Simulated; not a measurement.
Pulling on the C1–N2 bond in CN (multiplicity 2 held). Energies count from the point at 1.162 Å.


Signs of static correlation in cc-pVDZ, from runs.

```tsv
R (Å)	T1 of restricted CCSD	⟨S²⟩ of UHF	largest double amplitude of restricted CCSD
0.930	0.041	0.785	0.058
1.046	0.052	0.848	0.079
1.162	0.057	1.113	0.101
1.278	0.054	1.600	0.123
1.395	0.037	2.003	0.143
1.569	0.067	1.699	0.177
1.743	0.081	2.021	0.219
2.034	(withheld)	2.742	0.271
2.324	0.324	2.758	0.512
2.673	0.338	2.759	(withheld)
3.138	0.359	2.760	1.370
3.719	0.373	2.760	1.582
4.649	0.377	2.760	1.682
```

Q: Complete the blanks.

A: 
- 2.034, T1 of restricted CCSD: 0.200
- 2.673, largest double amplitude of restricted CCSD: 0.983

Doubts at one or more of the structures used: T1 above 0.05 (RO-CCSD(T)/cc-pVDZ, U-CCSD(T)/cc-pVDZ); a restricted determinant that unrestricted orbitals would lower (RO-CCSD(T)/cc-pVDZ); other coupled-cluster roots lie near (RO-CCSD(T)/cc-pVDZ); a spin-contaminated determinant (U-CCSD(T)/cc-pVDZ); the program's own flag: large difference (U-CCSD(T)/cc-pVDZ); the program's own flag: large difference, lower state (U-CCSD(T)/cc-pVDZ).
